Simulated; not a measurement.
A nudged elastic band was laid between two geometries of C2H2ClFS (7 atoms, charge 0, multiplicity 1).

The calculation used RKS r2SCAN/STO-3G.

```yaml
movable_images: 5
climbing_image: yes
spring: 5.0 eV/Å²
optimiser: quadratic models (default)
start_path: through a guess of the saddle point
force_threshold: 0.05 eV/Å
iteration_limit: 60
end_points: relaxed
```

Image 0:

```xyz
7
Properties=species:S:1:pos:R:3
F 0.290 -1.681 0.203
C 0.100 -0.327 0.106
S 0.700 0.656 1.475
C -0.518 0.188 -0.992
Cl -0.779 1.957 -1.141
H 1.154 -0.449 2.133
H -0.886 -0.411 -1.830
```

Image 6:

```xyz
7
Properties=species:S:1:pos:R:3
F 0.180 -2.044 -0.085
C 0.153 -0.692 0.136
S 0.891 -0.180 1.677
C -0.418 0.103 -0.814
Cl -0.508 1.891 -0.627
H 0.618 1.129 1.410
H -0.855 -0.277 -1.742
```

(1) Which bonds break or form, and what moves?

(2) Give the energies along the band, and the barrier.

(3) What is the geometry of the highest image?

(4) What are the harmonic wavenumbers there?

The band took 7 iterations and roughly 100 core-seconds.

Results:

(1) No bond is made or broken. The dihedral F1–C2–S3–H6 goes from 0 to 180°.

(2) The forces met the threshold. The highest image is number 3 of 0 to 6, 18.8 kJ/mol above the first end and 20.9 kJ/mol above the last; the last end lies 2.1 kJ/mol below the first. A vibrational analysis at the climbing image gives one clearly imaginary mode, 273i cm⁻¹: a first-order saddle point. Limits of this set-up: minimal basis.

| image | path coordinate (Å) | energy (kJ/mol) | dihedral F1–C2–S3–H6 (°) |
| --- | --- | --- | --- |
| 0 | 0.00 | 0.0 | 0 |
| 1 | 0.52 | 4.2 | 33 |
| 2 | 1.04 | 13.4 | 64 |
| 3 | 1.56 | 18.8 | 94 |
| 4 | 2.08 | 13.3 | 124 |
| 5 | 2.60 | 3.0 | 153 |
| 6 | 3.11 | -2.1 | 180 |

(3) 
```xyz
7
Properties=species:S:1:pos:R:3
F -0.035 -1.896 0.127
C -0.085 -0.524 0.206
S 0.248 0.199 1.820
C -0.438 0.157 -0.917
Cl -0.542 1.946 -0.964
H 1.575 0.380 1.558
H -0.662 -0.330 -1.875
```

(4) 273i, 160, 229, 370, 453, 464, 668, 780, 940, 1064, 1275, 1339, 1730, 2932, 3463 cm⁻¹.

Run time: 97 s on 1 thread of Intel(R) Xeon(R) Processor (shared host), peak memory 0.12 GiB.
